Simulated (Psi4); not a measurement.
# C2HCl2F (SMILES FC=C(Cl)Cl): DSD-PBEP86/6-31G(d) (density fitting for correlation, spherical functions)

What is the vertical singlet–triplet gap of C2HCl2F at DSD-PBEP86/6-31G* (density fitting for correlation, spherical functions)? 

The results are computed with Psi4 1.11.

1 further run of the same task is left out (set aside as unsound or not needed).

## Step 1: The system as given

C2HCl2F: 6 atoms, total charge 0, spin state singlet. SMILES: `FC=C(Cl)Cl`. Geometry: relaxed at PBE0-D4/def2-TZVP.

Bond lengths: F1–C2 1.325 Å, C2–C3 1.326 Å, C3–Cl4 1.703 Å, C3–Cl5 1.711 Å, C2–H6 1.082 Å. Angles: F1–C2–C3 121.8°, C2–C3–Cl4 122.7°, C2–C3–Cl5 120.2°, Cl4–C3–Cl5 117.2°, F1–C2–H6 114.8°, C3–C2–H6 123.4°.

## Step 2: A single-point energy at DSD-PBEP86/6-31G(d) (density fitting for correlation, spherical functions)

c2hcl2f.json reads:

```json
{
  "schema_name": "qcschema_input",
  "schema_version": 1,
  "molecule": {
    "schema_name": "qcschema_molecule",
    "schema_version": 2,
    "symbols": ["F", "C", "C", "Cl", "Cl", "H"],
    "geometry": [0.6989341, -2.74679251, 1.92103889, 0.63337951, -0.34716159, 1.20768617, -0.47146777, 0.36658797, -0.92589021, -1.89482839, -1.71430285, -2.92733695, -0.50948906, 3.48709272, -1.77037102, 1.5435094, 0.95459515, 2.49485422],
    "molecular_charge": 0,
    "molecular_multiplicity": 1,
    "fix_symmetry": "c1",
    "fix_com": true,
    "fix_orientation": true
  },
  "driver": "energy",
  "model": {
    "method": "dsd-pbep86",
    "basis": "6-31G*"
  },
  "keywords": {
    "reference": "rks",
    "puream": true,
    "e_convergence": 1e-09,
    "d_convergence": 1e-08,
    "scf_type": "pk",
    "dft_radial_points": 99,
    "dft_spherical_points": 590,
    "num_frozen_docc": 13
  }
}
```

Started as:

```console
$ psi4 --qcschema c2hcl2f.json -n 1 --memory 2200MB
```

stdout, shortened:

```text
[...]
  Running in c1 symmetry.
[...]
  Nuclear repulsion =  265.257491659886568
[...]
  Multiplicity = 1
[...]
  Nalpha       = 28
  Nbeta        = 28
[...]
    Number of basis functions: 80
[...]
   @RKS iter   1: -1095.55133911625967   -1.39746e-01   3.12609e-03 ADIIS/DIIS
[...]
   @RKS iter  12: -1095.58543590442287   -1.36424e-12   2.55179e-09 DIIS
[...]
    Orbital Energies [Eh]
    ---------------------
    Doubly Occupied:
       1A   -103.699393     2A   -103.696305     3A    -25.775766
       4A    -10.992790     5A    -10.985602     6A    -10.213165
       7A    -10.209888     8A     -7.779961     9A     -7.776725
      10A     -7.773730    11A     -7.773572    12A     -7.770386
      13A     -7.770345    14A     -1.521129    15A     -1.137731
      16A     -1.037398    17A     -0.942047    18A     -0.757226
      19A     -0.691968    20A     -0.649688    21A     -0.640503
      22A     -0.563594    23A     -0.536450    24A     -0.522774
      25A     -0.453278    26A     -0.440099    27A     -0.422436
      28A     -0.336556
[...]
  @RKS Final Energy: -1095.58543590442287
   => Energetics <=
    Nuclear Repulsion Energy =            265.2574916598865684
    One-Electron Energy =               -2040.1846694822525023
    Two-Electron Energy =                 701.5282574657900341
    DFT Exchange-Correlation Energy =     -22.1865155478470584
    Empirical Dispersion Energy =           0.0000000000000000
    VV10 Nonlocal Energy =                  0.0000000000000000
    Total Energy =                      -1095.5854359044230932
[...]
 Multipole Moments:
 ------------------------------------------------------------------------------------
     Multipole            Electronic (a.u.)      Nuclear  (a.u.)        Total (a.u.)
 ------------------------------------------------------------------------------------
 L = 1.  Multiply by 2.5417464519 to convert [e a0] to [Debye]
 Dipole X            :         32.3341420          -32.0680099            0.2661321
 Dipole Y            :         -6.1659076            6.4874486            0.3215411
 Dipole Z            :         58.7771664          -58.3860555            0.3911109
 Magnitude           :                                                    0.5719988
[...]
```

The result, in JSON:

```text
{
 "driver": "energy",
 "model": {
  "method": "dsd-pbep86",
  "basis": "6-31G*"
 },
 "success": true,
 "return_result": -1095.9420979150595,
 "properties": {
  "calcinfo_nbasis": 80,
  "calcinfo_nmo": 80,
  "calcinfo_nalpha": 28,
  "calcinfo_nbeta": 28,
  "calcinfo_natom": 6,
  "nuclear_repulsion_energy": 265.25749165988657,
  "return_energy": -1095.9420979150595,
  "scf_one_electron_energy": -2040.1846694822525,
  "scf_two_electron_energy": 701.52825746579,
  "scf_xc_energy": -22.18651554784706,
  "scf_dipole_moment": [0.26613211779493895, 0.32154105026442537, 0.39111089223733586],
  "scf_total_energy": -1095.5854359044229,
  "scf_iterations": 12
 }
}
```

Run time: 7.5 s. Hardware: 1 thread of Intel Xeon 6975P-C (Granite Rapids), shared host; peak memory 0.91 GiB.

## Step 3: The triplet

input.dat reads:

```
memory 2200 mb

molecule {
  0 3
  F
  C 1 1.325206
  C 2 1.326354 1 121.79508
  Cl 3 1.703412 2 122.69012 1 0.00382
  Cl 3 1.710818 2 120.15842 1 -179.99565
  H 2 1.081868 1 114.77961 3 -179.99981
  units angstrom
  symmetry c1
  no_reorient
  no_com
}

set {
  basis 6-31G*
  reference uks
  puream true
  e_convergence 1e-09
  d_convergence 1e-08
  scf_type pk
  dft_radial_points 99
  dft_spherical_points 590
  num_frozen_docc 13
  maxiter 100
}

energy("dsd-pbep86")
```

Started as:

```console
$ psi4 -n 1 input.dat output.dat
```

output.dat, shortened:

```text
[...]
  Running in c1 symmetry.
[...]
  Nuclear repulsion =  265.257517914715777
[...]
  Multiplicity = 3
[...]
  Nalpha       = 29
  Nbeta        = 27
[...]
    Number of basis functions: 80
[...]
   @UKS iter   1: -1095.40221939232697    9.37487e-03   2.90211e-03 DIIS/ADIIS
[...]
   @UKS iter  15: -1095.45038282746441   -1.81899e-12   4.91529e-09 DIIS
[...]
   @S^2 Observed:                2.019218913E+00
[...]
    Orbital Energies [Eh]
    ---------------------
    Alpha Occupied:
       1A   -103.709609     2A   -103.703815     3A    -25.771036
       4A    -10.986357     5A    -10.957213     6A    -10.222133
       7A    -10.216386     8A     -7.787425     9A     -7.784762
      10A     -7.782570    11A     -7.781772    12A     -7.779089
      13A     -7.776755    14A     -1.518099    15A     -1.157204
      16A     -1.043692    17A     -0.968499    18A     -0.765588
      19A     -0.688233    20A     -0.672257    21A     -0.657744
      22A     -0.575154    23A     -0.568484    24A     -0.532517
      25A     -0.459619    26A     -0.456434    27A     -0.427223
      28A     -0.410882    29A     -0.213349
    Alpha Virtual:
[...]
  @UKS Final Energy: -1095.45038282746441
   => Energetics <=
    Nuclear Repulsion Energy =            265.2575179147157769
    One-Electron Energy =               -2039.9743084228853149
    Two-Electron Energy =                 701.4688912217720826
    DFT Exchange-Correlation Energy =     -22.2024835410668473
    Empirical Dispersion Energy =           0.0000000000000000
    VV10 Nonlocal Energy =                  0.0000000000000000
    Total Energy =                      -1095.4503828274644093
[...]
 Multipole Moments:
 ------------------------------------------------------------------------------------
     Multipole            Electronic (a.u.)      Nuclear  (a.u.)        Total (a.u.)
 ------------------------------------------------------------------------------------
 L = 1.  Multiply by 2.5417464519 to convert [e a0] to [Debye]
 Dipole X            :         -0.0000145            0.0000028           -0.0000117
 Dipole Y            :         -1.7067322            2.0353226            0.3285904
 Dipole Z            :         -0.2761558            0.5768738            0.3007180
 Magnitude           :                                                    0.4454245
[...]
```

Wall time 12 s (1 thread of Intel Xeon 6975P-C (Granite Rapids), shared host); peak memory 0.91 GiB.

## Step 4: What came out

Level: DSD-PBEP86/6-31G* (density fitting for correlation, spherical functions), 13 core orbitals frozen.

| quantity | value |
| --- | --- |
| singlet: total energy | -1095.94210 Eh |
| singlet: HOMO energy (SCF part's orbitals) | -9.16 eV |
| singlet: LUMO energy (SCF part's orbitals) | 2.30 eV |
| singlet: HOMO–LUMO gap (SCF part's orbitals) | 11.46 eV |
| triplet: total energy | -1095.78550 Eh |
| triplet: HOMO energy (SCF part's orbitals) (highest over α and β) | -5.81 eV |
| triplet: LUMO energy (SCF part's orbitals) (lowest over α and β) | -1.37 eV |
| triplet: ⟨S²⟩ | 2.019 |
| vertical energy of the triplet above the singlet | 4.261 eV |

What this shows: At this shape the triplet lies 4.26 eV (98 kcal/mol) above the singlet.
